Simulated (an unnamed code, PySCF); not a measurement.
Molecule: chloro(trihydroxy)silane, sum formula H3SiO3Cl (charge 0, singlet). SMILES: O[Si](O)(Cl)O
Structure (B3LYP-D3(BJ)/def2-TZVP (unnamed code) minimum search):
```xyz
8

Si    -0.0990    -0.0832    -0.3488
Cl     0.4522     0.3800     1.5933
O     -0.8630     1.1881    -1.0101
O      1.2282    -0.4317    -1.2172
O     -1.0925    -1.3676    -0.3354
H     -0.4229     2.0418    -1.0125
H      1.8240    -1.1139    -0.8974
H     -1.8842    -1.3340     0.2074
```
Charge 0, spin multiplicity 1.


Wanted: enthalpy of formation at 298 K (from the atomisation energy, B3LYP-D3(BJ)/def2-TZVP harmonic zero-point and thermal terms from the unnamed code, and the atoms' enthalpies of formation in the G2/97 table, which holds older values for B and Si; no spin-orbit terms, and no core term in the frozen-core levels), in eV. Correlated levels leave the core frozen unless marked. Open shells are spin-unrestricted. Spin-orbit coupling is left out. Non-relativistic. The coupled-cluster limit lacks core correlation, which all-electron functionals hold. CBS marks a two-point X^-3 extrapolation of the correlation energy; Hartree-Fock from the larger set. [CCSD(T)-MP2]/basis is that difference in the basis named.

```json
[
 {"level": "HF/STO-3G", "program": "unnamed code", "enthalpy of formation at 298 K (eV)": "0.98"},
 {"level": "HF/cc-pV(T+d)Z", "program": "unnamed code", "enthalpy of formation at 298 K (eV)": "-2.02"},
 {"level": "HF/aug-cc-pV(Q+d)Z", "program": "unnamed code", "enthalpy of formation at 298 K (eV)": "-2.16"},
 {"level": "SVWN5/def2-TZVPD", "program": "unnamed code", "enthalpy of formation at 298 K (eV)": "-17.23"},
 {"level": "B3LYP-D3(BJ)/def2-TZVPD", "program": "unnamed code + dftd3", "enthalpy of formation at 298 K (eV)": "-11.60"},
 {"level": "PBE0/def2-SVP", "program": "unnamed code", "enthalpy of formation at 298 K (eV)": "-10.71"},
 {"level": "TPSSh-D3(BJ)/def2-TZVPD", "program": "PySCF + dftd3", "enthalpy of formation at 298 K (eV)": "-11.26"},
 {"level": "HSE06-D4/def2-TZVPD", "program": "unnamed code + dftd4", "enthalpy of formation at 298 K (eV)": "-11.56"},
 {"level": "MP2/cc-pV(D+d)Z", "program": "unnamed code", "enthalpy of formation at 298 K (eV)": "-9.47"},
 {"level": "RI-MP2/CBS(aug-cc-pV(T+d)Z,aug-cc-pV(Q+d)Z)", "program": "unnamed code", "enthalpy of formation at 298 K (eV)": "-13.66"},
 {"level": "SCS-MP2/cc-pV(T+d)Z", "program": "unnamed code", "enthalpy of formation at 298 K (eV)": "-11.81"},
 {"level": "CCSD(T)/aug-cc-pV(T+d)Z", "program": "unnamed code", "enthalpy of formation at 298 K (eV)": "-11.40"},
 {"level": "CCSD(T)/cc-pwCVTZ", "program": "unnamed code", "enthalpy of formation at 298 K (eV)": "-11.20"},
 {"level": "RI-MP2/CBS(cc-pV(T+d)Z,cc-pV(Q+d)Z)+[CCSD(T)-MP2]/cc-pV(D+d)Z", "program": "unnamed code", "enthalpy of formation at 298 K (eV)": "-12.45"},
 {"level": "RI-MP2/CBS(aug-cc-pV(T+d)Z,aug-cc-pV(Q+d)Z)+[CCSD(T)-MP2]/aug-cc-pV(T+d)Z", "program": "unnamed code", "enthalpy of formation at 298 K (eV)": "-12.37"}
]
```
